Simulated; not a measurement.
Input for the program: R-wB97M-V/def2-TZVPPD on H2S (SMILES S). Files ending in .json are basis or fitting sets from the Basis Set Exchange.

Input:
```yaml
crystal:
  periodic: [false, false, false]
  atoms:
    - {symbol: S, position_ang: [0.59242906, 0.25363794, -0.78131233]}
    - {symbol: H, position_ang: [-0.37094659, 1.06903175, -0.32430636]}
    - {symbol: H, position_ang: [-0.25053208, -0.78790158, -0.86331370]}
basis:
  gaussian:
    orbitals: def2-TZVPPD.json
hamiltonian:
  xc: {name: wB97M-V}
scf: {lower_state_search: off}
```

It printed:

```
WARN dft: RAYON_NUM_THREADS=1 ignored (pool sized by the plan → 1); use --threads N
Functional definition: wB97M-V
these checks for a lower state are left out or cut short: stability, starts, cluster_reference, orbital_swaps, neighbouring_geometries, increment
integrals: 0.02 GiB planned
436 factors; their error is unknown
integrals: 0.05 GiB planned
112 factors; integrals over basis functions are off by at most 7.4e-5 eV
mean field: 0.23 GiB planned
mean field evaluation 1: about -10867.1493 eV, gradient 1.0e1 eV
mean field evaluation 2: about -10867.4398 eV, gradient 6.8e0 eV
mean field evaluation 4: about -10867.5312 eV, gradient 2.0e-1 eV
mean field evaluation 8: about -10867.5441 eV, gradient 1.1e-2 eV
mean field evaluation 16: about -10867.5441 eV, gradient 2.5e-6 eV
mean field -10867.54409289 eV, -399.3748791278 hartree, gradient 2.5e-6 eV, S^2 0.000000; 0 other end points of the search recorded, 0 dependent functions left out
reference -10867.54415198 eV, -399.3748812993 hartree; 9, 9 occupied and 76, 76 virtual orbitals, 436 factors
Total energy: -10867.54415198 eV, -399.3748812993 hartree
Checks for a lower state left out: stability, starts, cluster_reference, orbital_swaps, neighbouring_geometries, increment
```

The calculation finished and met its thresholds.

Cost: about 1.8 core-seconds (a rough figure).
